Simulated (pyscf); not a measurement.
F–C•(F)–O–Si(F)(F)–F -> O=C(F)–F + F–Si•(F)–F, gas phase, doublet surface. PySCF, gas phase, ωB97X-D3(BJ)/def2-SVP geometries. ΔG in kcal/mol from ωB97M-D3(BJ)/def2-TZVP energies (ideal gas, 1 atm, RRHO with modes under 100 cm⁻¹ raised to 100, one conformer, R ln 2 for chiral ones without a mode under 150 cm⁻¹).

| T (K) | ΔG |
|---|---|
| 298 | +19.9 |
| 600 | ? |
| 900 | -2.0 |
| 1200 | -12.2 |

Fit a line to the three values, predict ΔG at 600 K, and estimate where the reaction turns favourable at 1 atm of each gas.

Least squares gives ΔG = +30.4 − 35.7 × T/1000 K, so ΔS is about +149 J/(mol K) and ΔH about +30.4 kcal/mol over this range (ΔH at 298 K: +31.4). At 600 K the line gives +9.0; the computed value is +8.7. ΔG = 0 falls near 850 K; 1 kcal/mol in the energy moves that by 28 K. This is thermodynamics alone and says nothing of the barrier.
